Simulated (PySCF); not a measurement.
**AlSiH4Cl (SMILES [SiH3][AlH][Cl]): CCSD(T)/3-21G**

Aim: the vertical ionisation energy of AlSiH4Cl at CCSD(T)/3-21G, from 2 runs. The job is set up through a Python script.

The results are computed with PySCF 2.14.0.

## Step 1: Starting point

AlSiH4Cl has 7 atoms, charge 0, and is taken as a singlet. As SMILES, `[SiH3][AlH][Cl]`. The coordinates come from a PBE0-D4/def2-TZVP relaxation.

Bond lengths: Si1–Al2 2.446 Å, Al2–Cl3 2.104 Å, Si1–H4 1.490 Å, Si1–H5 1.490 Å, Si1–H6 1.489 Å, Al2–H7 1.581 Å. Angles: Si1–Al2–Cl3 116.2°, Si1–Al2–H7 127.5°, Cl3–Al2–H7 116.3°, Al2–Si1–H4 110.2°, Al2–Si1–H5 110.2°, Al2–Si1–H6 112.2°, H4–Si1–H5 107.8°, H4–Si1–H6 108.2°, H5–Si1–H6 108.1°.

## Step 2: The energy at CCSD(T)/3-21G

calc.py

```python
from pyscf import gto, cc

molecule = gto.M(
    atom='''
Si  -0.861200   0.582500  -0.311200
Al   1.094800  -0.612400   0.543100
Cl   1.783400  -2.223100  -0.622900
H   -2.012700  -0.351800  -0.455300
H   -0.567600   1.154700  -1.655100
H   -1.276600   1.696100   0.586300
H    1.901100  -0.314000   1.869500
''',
    verbose=3,
    basis='3-21g',
    max_memory=1860,
)

calc0 = molecule.RHF()
calc0.conv_tol = 1e-10
calc0.kernel()
if not calc0.converged:
    calc0 = calc0.newton().run(calc0.mo_coeff, calc0.mo_occ)

mycc = cc.CCSD(calc0, frozen=15)
mycc.kernel()
e_t = mycc.ccsd_t()
e_final = mycc.e_tot + e_t
print('E = %.10f Eh' % e_final)
```

Launch:

```sh
OMP_NUM_THREADS=1 python calc.py
```

The program printed:

```text
converged SCF energy = -987.654126173536
E(CCSD) = -987.8222947858557  E_corr = -0.1681686123200586
CCSD(T) correction = -0.00282139170035892
E = -987.8251161776 Eh
```

It took 0.8 s on 1 thread of Intel Xeon 6975P-C (Granite Rapids), shared host; peak memory 0.14 GiB.

## Step 3: The doublet cation at the same level

run.py

```python
from pyscf import gto, scf, cc

mol = gto.Mole()
mol.atom = '''
Si      -0.861200       0.582500      -0.311200
Al       1.094800      -0.612400       0.543100
Cl       1.783400      -2.223100      -0.622900
H       -2.012700      -0.351800      -0.455300
H       -0.567600       1.154700      -1.655100
H       -1.276600       1.696100       0.586300
H        1.901100      -0.314000       1.869500
'''
mol.max_memory = 1860
mol.verbose = 4
mol.charge = 1
mol.basis = '3-21g'
mol.spin = 1
mol.build()

mf = scf.UHF(mol)
mf.conv_tol = 1e-10
mf.kernel()
if not mf.converged:
    mf = mf.newton().run(mf.mo_coeff, mf.mo_occ)

mycc = cc.CCSD(mf, frozen=15)
mycc.kernel()
e_t = mycc.ccsd_t()
e_tot = mycc.e_tot + e_t
print('E(%s) = %.9f' % ('CCSD(T)', e_tot))
```

Launch:

```sh
OMP_NUM_THREADS=1 python run.py
```

The program printed:

```text
PySCF version 2.14.0

[INPUT] num. atoms = 7
[INPUT] num. electrons = 47
[INPUT] charge = 1
[INPUT] spin (= nelec alpha-beta = 2S) = 1
[INPUT] symmetry False subgroup None
[INPUT] Mole.unit = angstrom
[INPUT] Symbol           X                Y                Z      unit          X                Y                Z       unit  Magmom
[INPUT]  1 Si    -0.861200000000   0.582500000000  -0.311200000000 AA   -1.627432138475   1.100765467559  -0.588082769965 Bohr   0.0
[INPUT]  2 Al     1.094800000000  -0.612400000000   0.543100000000 AA    2.068872161174  -1.157268278684   1.026310258251 Bohr   0.0
[INPUT]  3 Cl     1.783400000000  -2.223100000000  -0.622900000000 AA    3.370137570549  -4.201050147521  -1.177110402992 Bohr   0.0
[INPUT]  4 H     -2.012700000000  -0.351800000000  -0.455300000000 AA   -3.803451770912  -0.664805650622  -0.860392304514 Bohr   0.0
[INPUT]  5 H     -0.567600000000   1.154700000000  -1.655100000000 AA   -1.072608548303   2.182066756035  -3.127685708768 Bohr   0.0
[INPUT]  6 H     -1.276600000000   1.696100000000   0.586300000000 AA   -2.412424370620   3.205164479875   1.107946426832 Bohr   0.0
[INPUT]  7 H      1.901100000000  -0.314000000000   1.869500000000 AA    3.592558335411  -0.593374003113   3.532842989874 Bohr   0.0

nuclear repulsion = 164.989917969609
number of shells = 29
number of NR pGTOs = 93
number of NR cGTOs = 47
basis = 3-21g
ecp = {}

******** <class 'pyscf.scf.uhf.UHF'> ********
method = UHF
initial guess = minao
damping factor = 0
level_shift factor = 0
DIIS = <class 'pyscf.scf.diis.CDIIS'>
diis_start_cycle = 1
diis_space = 8
diis_damp = 0
SCF conv_tol = 1e-10
SCF conv_tol_grad = None
SCF max_cycles = 50
direct_scf = True
direct_scf_tol = 1e-13
number electrons alpha = 24  beta = 23
Set gradient conv threshold to 1e-05
init E= -986.767551336932
[... the frontier-level lines of each cycle are left out ...]

cycle= 1 E= -987.210751533905  delta_E= -0.443  |g|= 0.264  |ddm|= 1.41
cycle= 2 E= -987.28136877527  delta_E= -0.0706  |g|= 0.11  |ddm|= 0.645
cycle= 3 E= -987.290350785244  delta_E= -0.00898  |g|= 0.0275  |ddm|= 0.172
cycle= 4 E= -987.291408038769  delta_E= -0.00106  |g|= 0.00845  |ddm|= 0.0649
cycle= 5 E= -987.291577685547  delta_E= -0.00017  |g|= 0.00306  |ddm|= 0.0287
cycle= 6 E= -987.29160948998  delta_E= -3.18e-05  |g|= 0.0011  |ddm|= 0.0127
cycle= 7 E= -987.291614910465  delta_E= -5.42e-06  |g|= 0.000548  |ddm|= 0.00485
cycle= 8 E= -987.291616585397  delta_E= -1.67e-06  |g|= 0.000349  |ddm|= 0.00262
cycle= 9 E= -987.29161752047  delta_E= -9.35e-07  |g|= 0.000209  |ddm|= 0.00238
cycle= 10 E= -987.29161795738  delta_E= -4.37e-07  |g|= 0.000101  |ddm|= 0.00201
cycle= 11 E= -987.291618055661  delta_E= -9.83e-08  |g|= 4.14e-05  |ddm|= 0.00105
cycle= 12 E= -987.29161806806  delta_E= -1.24e-08  |g|= 1.67e-05  |ddm|= 0.000366
cycle= 13 E= -987.291618069538  delta_E= -1.48e-09  |g|= 8.03e-06  |ddm|= 0.000108
cycle= 14 E= -987.291618069851  delta_E= -3.13e-10  |g|= 3.59e-06  |ddm|= 4.98e-05
cycle= 15 E= -987.291618069909  delta_E= -5.71e-11  |g|= 1.43e-06  |ddm|= 2.17e-05
Extra cycle  E= -987.291618069912  delta_E= -3.64e-12  |g|= 8.94e-07  |ddm|= 3e-06
converged SCF energy = -987.291618069912  <S^2> = 0.7753202  2S+1 = 2.0251619

******** <class 'pyscf.cc.uccsd.UCCSD'> ********
CC2 = 0
CCSD nocc = (np.int64(9), np.int64(8)), nmo = (32, 32)
frozen orbitals 15
max_cycle = 50
direct = 0
conv_tol = 1e-07
conv_tol_normt = 1e-06
diis_space = 6
diis_start_cycle = 0
diis_start_energy_diff = 1e+09
Init t2, MP2 energy = -0.13488972684517
Init E_corr(UCCSD) = -0.134889726846399
cycle = 1  E_corr(UCCSD) = -0.156820711623871  dE = -0.0219309848  norm(t1,t2) = 0.101912
cycle = 2  E_corr(UCCSD) = -0.166087577073294  dE = -0.00926686545  norm(t1,t2) = 0.0397235
cycle = 3  E_corr(UCCSD) = -0.169541443886848  dE = -0.00345386681  norm(t1,t2) = 0.0278244
cycle = 4  E_corr(UCCSD) = -0.172463156403239  dE = -0.00292171252  norm(t1,t2) = 0.015184
cycle = 5  E_corr(UCCSD) = -0.172055774813906  dE = 0.000407381589  norm(t1,t2) = 0.00985868
cycle = 6  E_corr(UCCSD) = -0.17221216650812  dE = -0.000156391694  norm(t1,t2) = 0.00426294
cycle = 7  E_corr(UCCSD) = -0.172280866515231  dE = -6.87000071e-05  norm(t1,t2) = 0.00196581
cycle = 8  E_corr(UCCSD) = -0.172271181246415  dE = 9.68526882e-06  norm(t1,t2) = 0.000751106
cycle = 9  E_corr(UCCSD) = -0.17226172354547  dE = 9.45770095e-06  norm(t1,t2) = 0.000407298
cycle = 10  E_corr(UCCSD) = -0.17226026316229  dE = 1.46038318e-06  norm(t1,t2) = 0.000214585
cycle = 11  E_corr(UCCSD) = -0.172259394849532  dE = 8.68312758e-07  norm(t1,t2) = 0.00012686
cycle = 12  E_corr(UCCSD) = -0.172258426003556  dE = 9.68845976e-07  norm(t1,t2) = 6.73128e-05
cycle = 13  E_corr(UCCSD) = -0.172257855483199  dE = 5.70520358e-07  norm(t1,t2) = 3.17796e-05
cycle = 14  E_corr(UCCSD) = -0.172257613908151  dE = 2.41575047e-07  norm(t1,t2) = 1.97468e-05
cycle = 15  E_corr(UCCSD) = -0.172257546065084  dE = 6.78430676e-08  norm(t1,t2) = 1.27665e-05
cycle = 16  E_corr(UCCSD) = -0.172257480945988  dE = 6.51190955e-08  norm(t1,t2) = 5.86142e-06
cycle = 17  E_corr(UCCSD) = -0.172257359350922  dE = 1.21595066e-07  norm(t1,t2) = 2.75438e-06
cycle = 18  E_corr(UCCSD) = -0.172257299433221  dE = 5.99177014e-08  norm(t1,t2) = 1.29103e-06
cycle = 19  E_corr(UCCSD) = -0.172257277305516  dE = 2.21277048e-08  norm(t1,t2) = 7.00996e-07
UCCSD converged
E(UCCSD) = -987.4638753472177  E_corr = -0.1722572773055158
UCCSD(T) correction = -0.00420171057978495
E(CCSD(T)) = -987.468077058
```

Wall time 1.8 s (1 thread of Intel Xeon 6975P-C (Granite Rapids), shared host); peak memory 0.15 GiB.

## Step 4: What came out

Level: CCSD(T)/3-21G, 15 core orbitals frozen.

| quantity | value |
| --- | --- |
| singlet AlSiH4Cl: total energy | -987.82512 Eh |
| singlet AlSiH4Cl: dipole moment (Hartree–Fock density) | 2.58 D |
| singlet AlSiH4Cl: HOMO energy (Hartree–Fock orbitals) | -10.55 eV |
| singlet AlSiH4Cl: LUMO energy (Hartree–Fock orbitals) | 0.50 eV |
| singlet AlSiH4Cl: HOMO–LUMO gap (Hartree–Fock orbitals) | 11.05 eV |
| singlet AlSiH4Cl: correlation energy (15 core orbitals frozen) | -171.0 mEh |
| singlet AlSiH4Cl: (T) correction | -2.82 mEh |
| singlet AlSiH4Cl: T1 diagnostic | 0.012 |
| doublet cation: total energy | -987.46808 Eh |
| doublet cation: HOMO energy (Hartree–Fock orbitals) (highest over α and β) | -17.36 eV |
| doublet cation: LUMO energy (Hartree–Fock orbitals) (lowest over α and β) | -9.16 eV |
| doublet cation: correlation energy (15 core orbitals frozen) | -176.5 mEh |
| doublet cation: (T) correction | -4.20 mEh |
| doublet cation: ⟨S²⟩ of the reference determinant | 0.775 |
| doublet cation: T1 diagnostic | 0.033 |
| vertical ionisation energy (to the doublet cation) | 9.716 eV |

Removing an electron at fixed nuclei costs 9.72 eV (937 kJ/mol). The triples (singlet AlSiH4Cl) make up 1.7 % of the correlation energy. The triples (doublet cation) make up 2.4 % of the correlation energy.
